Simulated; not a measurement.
Z-matrix (Å, degrees):
```
C
C 1 1.3906
C 1 1.3931 2 122.58
H 1 1.0952 2 118.72 3 179.99
C 3 1.3963 1 125.06 4 -0.07
C 5 1.3872 3 122.36 1 -179.95
H 5 1.0951 6 118.96 3 -179.99
H 3 1.0976 1 117.48 4 179.98
H 2 1.0977 1 117.52 4 -179.99
H 6 1.0977 5 117.30 7 -179.99
C 2 1.3987 9 117.51 1 -179.99
C 11 1.3854 2 122.69 9 -0.04
H 11 1.0951 12 118.70 2 180.00
H 12 1.0980 11 116.27 13 -179.96
C 6 1.4012 10 117.29 5 -179.99
C 15 1.3808 6 121.16 10 0.00
N 16 1.3292 15 125.90 6 179.98
H 17 1.0111 16 121.30 15 -180.00
H 17 1.0132 18 117.29 16 -180.00
H 15 1.0949 16 119.55 17 -0.01
H 16 1.0955 17 115.04 18 0.01
C 12 1.4030 14 118.94 11 -179.99
C 22 1.3841 12 125.56 14 -0.03
N 23 1.3322 22 128.05 12 -0.02
H 24 1.0108 23 120.70 22 -180.00
H 24 1.0117 25 116.91 23 -180.00
H 22 1.0918 23 116.08 24 179.99
H 23 1.0943 24 114.14 25 -0.01
```
Charge +1, spin multiplicity 1.

Computed with frozen-core CCSD(T)/def2-SVP // PBE0-D3(BJ)/def2-SVP. The restricted HF reference is unstable towards unrestricted orbitals.

```yaml
HF energy: -533.53579 Ha
MP2 correlation energy: -1.76907 Ha
```

Problem. Estimate the CCSD correlation energy, the (T) correction, the total energy and the T1 diagnostic.

Solution. 
CCSD correlation energy: -1.86342 Ha
(T) correction: -0.08064 Ha
CCSD(T) total energy: -535.47985 Ha
T1 diagnostic: 0.019
